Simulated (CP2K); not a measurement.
# N2H4 (hydrazine): HF/cc-pVTZ

What is the energy change on altering one bond length of N2H4 (hydrazine) at HF/cc-pVTZ? 

The calculation is run with CP2K 2026.2.

### Step 1. The molecule

N2H4: 6 atoms, total charge 0, spin state singlet. SMILES: `NN`. Geometry: relaxed at PBE0-D4/def2-TZVP. This is one conformer, not always the lowest.

Bond lengths: N1–N2 1.415 Å, N1–H3 1.014 Å, N1–H4 1.011 Å, N2–H5 1.014 Å, N2–H6 1.011 Å. Angles: N1–N2–H5 112.7°, N1–N2–H6 108.2°, N2–N1–H3 112.7°, N2–N1–H4 108.2°, H5–N2–H6 108.3°, H3–N1–H4 108.3°.

### Step 2. The energy at HF/cc-pVTZ

run.inp

```
&GLOBAL
    PROJECT run
    RUN_TYPE ENERGY
    PRINT_LEVEL MEDIUM
&END GLOBAL

&FORCE_EVAL
    METHOD Quickstep
    &DFT
        BASIS_SET_FILE_NAME ./cc_pvtz.basis
        POTENTIAL_FILE_NAME POTENTIAL
        # Quickstep
        &QS
            METHOD GAPW
            EPS_DEFAULT 1.0E-10
        &END QS
        &MGRID
            CUTOFF 280
            REL_CUTOFF 50
            NGRIDS 4
        &END MGRID
        # cluster boundary conditions
        &POISSON
            PERIODIC NONE
            POISSON_SOLVER MULTIPOLE
        &END POISSON
        # SCF settings
        &SCF
            SCF_GUESS ATOMIC
            EPS_SCF 1.0E-07
            MAX_SCF 150
            ADDED_MOS 5
            &DIAGONALIZATION
                ALGORITHM STANDARD
            &END DIAGONALIZATION
            &MIXING
                METHOD DIRECT_P_MIXING
                ALPHA 0.4
            &END MIXING
        &END SCF
        &XC
            &XC_FUNCTIONAL NONE
            &END XC_FUNCTIONAL
            &HF
                FRACTION 1
                &SCREENING
                    EPS_SCHWARZ 1.0E-10
                &END SCREENING
                &MEMORY
                    MAX_MEMORY 1050
                &END MEMORY
            &END HF
        &END XC
        &PRINT
            &MOMENTS
                PERIODIC F
                REFERENCE COM
                MAX_MOMENT 1
            &END MOMENTS
            &MO ON
                ENERGIES T
                OCCUPATION_NUMBERS T
                NDIGITS 6
                &EACH
                    QS_SCF 0
                &END EACH
                ADD_LAST NUMERIC
            &END MO
            &LOWDIN ON
            &END LOWDIN
            &HIRSHFELD OFF
            &END HIRSHFELD
            &MO_MOLDEN ON
                NDIGITS 8
            &END MO_MOLDEN
        &END PRINT
    &END DFT
    &SUBSYS
        # vacuum box
        &CELL
            ABC 8.5 9.5 8.6
            PERIODIC NONE
        &END CELL
        &COORD
            N     -0.135100    -0.701700     0.195900
            N      0.447300     0.583800     0.089900
            H     -1.076200    -0.737600    -0.180500
            H      0.438700    -1.352200    -0.322700
            H      0.103900     1.104700    -0.709700
            H      0.221500     1.102900     0.927100
        &END COORD
        &TOPOLOGY
            &CENTER_COORDINATES
            &END CENTER_COORDINATES
        &END TOPOLOGY
        &KIND N
            BASIS_SET cc-pVTZ
            POTENTIAL ALL
            LEBEDEV_GRID 194
            RADIAL_GRID 100
        &END KIND
        &KIND H
            BASIS_SET cc-pVTZ
            POTENTIAL ALL
            LEBEDEV_GRID 194
            RADIAL_GRID 100
        &END KIND
    &END SUBSYS
&END FORCE_EVAL
```

Run with:

```sh
$ OMP_NUM_THREADS=1 cp2k.psmp -i run.inp -o run.out
```

What it wrote:

```text
CP2K| version string:                                       CP2K version 2026.2
[...]
 GLOBAL| Method name                                                        CP2K
[...]
 GLOBAL| Run type                                                         ENERGY
[...]
 DFT| Spin restricted Kohn-Sham (RKS) calculation                            RKS
 DFT| Multiplicity                                                             1
[...]
 DFT| Charge                                                                   0
[...]
 QS| Method:                                                                GAPW
[...]
 QS| Density cutoff [a.u.]:                                                140.0
[...]
 QS| Relative density cutoff [a.u.]:                                        25.0
[...]
                             - Atoms:                                          6
[...]
                             - Spherical basis functions:                    116
[...]
 Number of electrons:                                                         18
[...]
     1 P_Mix/Diag. 0.40E+00    8.2     0.92203738      -111.6818951759 -1.12E+02
[...]
    16 DIIS/Diag.  0.60E-07    0.3     0.00000005      -111.2245787261 -7.11E-14
  *** SCF run converged in    16 steps ***
[...]
  Overlap energy of the core charge distribution:               0.00000077628358
  Self energy of the core charge distribution:               -101.24104932184676
  Core Hamiltonian energy:                                    -12.69597771220130
  Hartree energy:                                              34.41588352449163
  Exchange-correlation energy:                                  0.00000000000000
  Hartree-Fock Exchange energy:                               -14.65581899036608
[...]
                     Mulliken Population Analysis
 #  Atom  Element  Kind  Atomic population                           Net charge
       1     N        1          7.315392                             -0.315392
       2     N        1          7.315409                             -0.315409
       3     H        2          0.850461                              0.149539
       4     H        2          0.833950                              0.166050
       5     H        2          0.851028                              0.148972
       6     H        2          0.833760                              0.166240
 # Total charge                             18.000000                 -0.000000
[...]
  Dipole moment [Debye]
    X= -0.1406697E+01 Y=  0.5296083E+00 Z= -0.1285725E+01  Total=      1.9779710
 ENERGY| Total FORCE_EVAL ( QS ) energy [hartree]           -111.224578726079542
[...]
```

It took 14 s on 1 thread of Arm Neoverse V2, shared host; peak memory 0.52 GiB.

### Step 3. The distorted shape, same level

molecule.xyz

```xyz
6

N     -0.307240    -0.506550     0.351480
N      0.275160     0.778950     0.245480
H     -1.248340    -0.542450    -0.024920
H      0.438700    -1.352200    -0.322700
H     -0.068240     1.299850    -0.554120
H      0.049360     1.298050     1.082680
```

gas.inp

```
&GLOBAL
    PROJECT_NAME gas
    RUN_TYPE ENERGY
    PRINT_LEVEL MEDIUM
&END

&FORCE_EVAL
    METHOD Quickstep
    &DFT
        BASIS_SET_FILE_NAME ./cc_pvtz.basis
        POTENTIAL_FILE_NAME POTENTIAL
        CHARGE 0
        MULTIPLICITY 1
        &QS
            METHOD GAPW
            EPS_DEFAULT 1.0E-10
        &END
        &MGRID
            CUTOFF 280
            REL_CUTOFF 50
            NGRIDS 4
        &END
        &POISSON
            PERIODIC NONE
            POISSON_SOLVER MULTIPOLE
        &END
        &SCF
            SCF_GUESS ATOMIC
            EPS_SCF 1.0E-07
            MAX_SCF 150
            ADDED_MOS 3
            &DIAGONALIZATION
                ALGORITHM STANDARD
            &END
            &MIXING
                METHOD DIRECT_P_MIXING
                ALPHA 0.4
            &END
        &END
        &XC
            &XC_FUNCTIONAL NONE
            &END
            &HF
                FRACTION 1
                &SCREENING
                    EPS_SCHWARZ 1.0E-10
                    SCREEN_ON_INITIAL_P F
                &END
                &INTERACTION_POTENTIAL
                    POTENTIAL_TYPE COULOMB
                &END
                &MEMORY
                    MAX_MEMORY 1050
                &END
            &END
        &END
        &PRINT
            &MOMENTS
                PERIODIC F
                REFERENCE COM
                MAX_MOMENT 1
            &END
            &MO ON
                ENERGIES T
                OCCUPATION_NUMBERS T
                NDIGITS 6
                &EACH
                    QS_SCF 0
                &END
                ADD_LAST NUMERIC
            &END
            &LOWDIN ON
            &END
            &HIRSHFELD OFF
            &END
        &END
    &END
    &SUBSYS
        &CELL
            ABC [angstrom] 8.7 9.7 8.6
            PERIODIC NONE
        &END
        &TOPOLOGY
            COORD_FILE_NAME molecule.xyz
            COORD_FILE_FORMAT XYZ
            &CENTER_COORDINATES
            &END
        &END
        &KIND N
            BASIS_SET cc-pVTZ
            POTENTIAL ALL
            LEBEDEV_GRID 194
            RADIAL_GRID 100
        &END
        &KIND H
            BASIS_SET cc-pVTZ
            POTENTIAL ALL
            LEBEDEV_GRID 194
            RADIAL_GRID 100
        &END
    &END
&END
```

Run with:

```sh
$ OMP_NUM_THREADS=1 cp2k.psmp gas.inp > gas.out
```

What it wrote:

```text
CP2K| version string:                                       CP2K version 2026.2
[...]
 GLOBAL| Method name                                                        CP2K
[...]
 GLOBAL| Run type                                                         ENERGY
[...]
 DFT| Spin restricted Kohn-Sham (RKS) calculation                            RKS
 DFT| Multiplicity                                                             1
[...]
 DFT| Charge                                                                   0
[...]
 QS| Method:                                                                GAPW
[...]
 QS| Density cutoff [a.u.]:                                                140.0
[...]
 QS| Relative density cutoff [a.u.]:                                        25.0
[...]
                             - Atoms:                                          6
[...]
                             - Spherical basis functions:                    116
[...]
 Number of electrons:                                                         18
[...]
     1 P_Mix/Diag. 0.40E+00    8.1     0.89492904      -111.4616397545 -1.11E+02
[...]
    20 DIIS/Diag.  0.44E-07    0.3     0.00000003      -111.1743347563  1.42E-14
  *** SCF run converged in    20 steps ***
[...]
  Overlap energy of the core charge distribution:               0.00000057163778
  Self energy of the core charge distribution:               -101.24104932184676
  Core Hamiltonian energy:                                    -13.00403098846795
  Hartree energy:                                              34.71935818172597
  Exchange-correlation energy:                                  0.00000000000000
  Hartree-Fock Exchange energy:                               -14.53725653101064
[...]
                     Mulliken Population Analysis
 #  Atom  Element  Kind  Atomic population                           Net charge
       1     N        1          7.333863                             -0.333863
       2     N        1          7.294401                             -0.294401
       3     H        2          0.837314                              0.162686
       4     H        2          0.850162                              0.149838
       5     H        2          0.851209                              0.148791
       6     H        2          0.833050                              0.166950
 # Total charge                             18.000000                 -0.000000
[...]
  Dipole moment [Debye]
    X= -0.1408238E+01 Y=  0.6689913E+00 Z= -0.1248576E+01  Total=      1.9974042
 ENERGY| Total FORCE_EVAL ( QS ) energy [hartree]           -111.174334756301391
[...]
```

Wall time 15 s (1 thread of Arm Neoverse V2, shared host); peak memory 0.53 GiB.

### Step 4. Summary of results

Level: HF/cc-pVTZ.

| quantity | value |
| --- | --- |
| first shape: total energy | -111.22458 Eh |
| first shape: dipole moment | 1.98 D |
| first shape: HOMO energy | -10.98 eV |
| first shape: LUMO energy | 3.87 eV |
| first shape: HOMO–LUMO gap | 14.85 eV |
| distorted shape: total energy | -111.17433 Eh |
| distorted shape: dipole moment | 2.00 D |
| distorted shape: HOMO energy | -10.69 eV |
| distorted shape: LUMO energy | 3.59 eV |
| distorted shape: HOMO–LUMO gap | 14.29 eV |
| energy change with the N1–H4 bond stretched from 1.011 to 1.314 Å | 1.367 eV |

In words: With the N1–H4 bond stretched from 1.011 to 1.314 Å the energy rises by 1.37 eV (32 kcal/mol). The first shape isn't relaxed at this level, so the change isn't measured from a minimum.
